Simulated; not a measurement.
in.yaml

```yaml
crystal:
  periodic: [false, false, false]
  atoms:
    - {symbol: As, position_ang: [0.014437, 0.025196, -0.052144]}
    - {symbol: H, position_ang: [1.273550, 0.039171, 0.802239]}
    - {symbol: H, position_ang: [-0.634601, 1.111998, 0.792333]}
    - {symbol: H, position_ang: [-1.712072, -3.024060, 2.281373]}
basis:
  gaussian: {orbitals: 6-31G}
magnetization: {spin_polarized: true, initial_magnetization: 0}
correlation: {method: ccsdt_q, electrons: outside_noble_gas}
```

```sh
$ dft run in.yaml --threads 1 --pin off --events-out ev --progress --plain --max-ram 2393MiB
```

Output:

```
575 factors; integrals over basis functions are off by at most 3.3e-8 eV
mean field evaluation 1: about -60825.7129 eV, gradient 6.7e0 eV
mean field evaluation 2: about -60825.7115 eV, gradient 6.7e0 eV
mean field evaluation 4: about -60826.1679 eV, gradient 2.2e0 eV
mean field evaluation 8: about -60826.2237 eV, gradient 4.7e-2 eV
mean field evaluation 16: about -60826.2238 eV, gradient 1.4e-4 eV
mean field evaluation 32: about -60830.2647 eV, gradient 2.0e0 eV
mean field evaluation 64: about -60830.1541 eV, gradient 4.7e0 eV
mean field evaluation 96: about -60830.3901 eV, gradient 6.1e-1 eV
mean field evaluation 128: about -60827.4734 eV, gradient 9.6e-4 eV
mean field evaluation 160: about -60827.3866 eV, gradient 2.6e0 eV
...
mean field -60830.40481619 eV, -2235.4761446658 hartree, gradient 1.7e-6 eV, S^2 1.005487; 8 other end points of the search recorded, 0 dependent functions left out
determinant -60830.40481619 eV, -2235.4761446658 hartree, with singles and doubles -60832.17400270 eV, -2235.5411610706 hartree
determinant -60827.47341167 eV, -2235.3684175364 hartree, with singles and doubles -60829.23216917 eV, -2235.4330506825 hartree
determinant -60826.22377406 eV, -2235.3224942013 hartree, with singles and doubles -60831.25377794 eV, -2235.5073434347 hartree
14 core orbitals not correlated: weight in the atoms' cores, before any rotation towards them, 0.999 or more for the frozen orbitals, at most 0.001 for the correlated occupied ones
reference -60830.40481619 eV, -2235.4761446658 hartree; 4, 4 occupied and 17, 17 virtual orbitals, 575 factors
second order -1.30721723 eV of doubles, -0.00000000 eV of singles
...
cycle  20  -1.80907828 eV  change   -4.6e-5 eV  update   9.9e-5
cycle  21  -1.80905385 eV  change    2.4e-5 eV  update   3.7e-5
cycle  22  -1.80907653 eV  change   -2.3e-5 eV  update   1.5e-5
cycle  23  -1.80906339 eV  change    1.3e-5 eV  update   6.1e-6
cycle  24  -1.80906689 eV  change   -3.5e-6 eV  update   3.7e-6
cycle  25  -1.80906186 eV  change    5.0e-6 eV  update   3.5e-6
cycle  26  -1.80905764 eV  change    4.2e-6 eV  update   2.0e-6
cycle  27  -1.80905685 eV  change    7.9e-7 eV  update   2.1e-6
cycle  28  -1.80905668 eV  change    1.7e-7 eV  update   1.1e-6
cycle  29  -1.80905679 eV  change   -1.1e-7 eV  update   3.0e-7
perturbative correction -0.00248854 eV, -0.0000914522 hartree
Total energy: -60832.21636152 eV, -2235.5427177288 hartree
```

The determinant's ⟨S²⟩ is 1.01 against 0.00 for a pure state.

Ran on 1 thread of Arm Neoverse V2, shared host: 3.8 s wall, 0.22 GiB peak host memory.
